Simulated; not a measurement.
Program: an electronic-structure code.

Input:

```yaml
crystal:
  periodic: [false, false, false]
  atoms:
    - { symbol: Si, position_ang: [-0.226995, 0.206856, -0.194921] }
    - { symbol: H, position_ang: [-0.356454, 0.206071, 1.296917] }
    - { symbol: H, position_ang: [1.203814, 0.310567, -0.569311] }
    - { symbol: O, position_ang: [-0.97355, 1.542316, -0.867647] }
    - { symbol: H, position_ang: [-1.928297, 1.615944, -0.757467] }
    - { symbol: H, position_ang: [-0.809709, -1.067962, -0.708735] }
    - { symbol: Cl, position_ang: [1.605041, -2.531277, 1.488222] }
    - { symbol: H, position_ang: [1.42795, -1.685716, 2.447143] }
basis:
  gaussian: { orbitals: def2-SVP }
hamiltonian:
  xc: b3lyp
neb:
  order_check: false
  images: 5
  f_tol: 0.5
  max_iterations: 8
  final_atoms:
    - { symbol: Si, position: [0.18754087, -0.5152523, -0.97116853] }
    - { symbol: H, position: [0.15811009, 0.75558522, 2.70959974] }
    - { symbol: H, position: [1.54207944, 0.05221094, -1.140108] }
    - { symbol: O, position: [-0.49492307, 0.29972322, 0.30343554] }
    - { symbol: H, position: [-1.40564985, 0.08811435, 0.54402869] }
    - { symbol: H, position: [-0.63707583, -0.39312484, -2.20220907] }
    - { symbol: Cl, position: [0.35105884, -2.55024005, -0.56948384] }
    - { symbol: H, position: [0.24065952, 0.85978246, 3.46010645] }
  initial_path: idpp
```

Launched with:

```bash
$ dft run input.yaml --threads 1 --pin off --max-ram 2048MiB --backend cpu --events-out ev --progress --plain --runs-dir out
```

Question: Does this input run?

Answer: The program refused the input.

```
Error: 8 input errors — fix all and re-run
  1. invalid value for `neb.final_atoms`: atom 0 takes position alone, and under basis.gaussian position_ang alone
  2. invalid value for `neb.final_atoms`: atom 1 takes position alone, and under basis.gaussian position_ang alone
  3. invalid value for `neb.final_atoms`: atom 2 takes position alone, and under basis.gaussian position_ang alone
  4. invalid value for `neb.final_atoms`: atom 3 takes position alone, and under basis.gaussian position_ang alone
  5. invalid value for `neb.final_atoms`: atom 4 takes position alone, and under basis.gaussian position_ang alone
  6. invalid value for `neb.final_atoms`: atom 5 takes position alone, and under basis.gaussian position_ang alone
  7. invalid value for `neb.final_atoms`: atom 6 takes position alone, and under basis.gaussian position_ang alone
  8. invalid value for `neb.final_atoms`: atom 7 takes position alone, and under basis.gaussian position_ang alone
```

Cost: the B3LYP/def2-SVP path search behind this (8 atoms in its input) lasted 0.03 s of wall time on one thread of Arm Neoverse V1. The host was shared with other jobs. The program was a development build.
